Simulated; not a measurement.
The volume per atom in a series of structures.

Cell A: PtC (zinc blende, F-43m), 2 atoms in the cell; this is a structure built by hand that this text hasn't matched to a measured one, k-point mesh 12×12×12 on the run's own vectors.
```xyz
2
Lattice="0.0000 2.3590 2.3590 2.3590 0.0000 2.3590 2.3590 2.3590 0.0000" Properties=species:S:1:pos:R:3 pbc="T T T"
Pt     0.0000     0.0000     0.0000
C      1.1795     1.1795     1.1795
```

Cell B: PtC (rock salt, Fm-3m), 2 atoms in the cell; this is a structure built by hand that this text hasn't matched to a measured one, k-point mesh 14×14×14 on the run's own vectors.
```xyz
2
Lattice="0.0000 2.2328 2.2328 2.2328 0.0000 2.2328 2.2328 2.2328 0.0000" Properties=species:S:1:pos:R:3 pbc="T T T"
C      0.0000     0.0000     0.0000
Pt     2.2328     2.2328     2.2328
```

Plane-wave PAW calculations with the program, its PAW set soft_1. Each column's cells are at rest at that level. No structure search was made; lower ones may exist. The meshes named are those of the closing points.

Values (Å³):

```tsv
system	PBE	r2SCAN (own geometry)
A	13.13	12.94
B	11.13	11.00
```

With PBE the value of A exceeds that of B by 2 Å³. With r2SCAN (own geometry) the value of A exceeds that of B by 1.94 Å³.
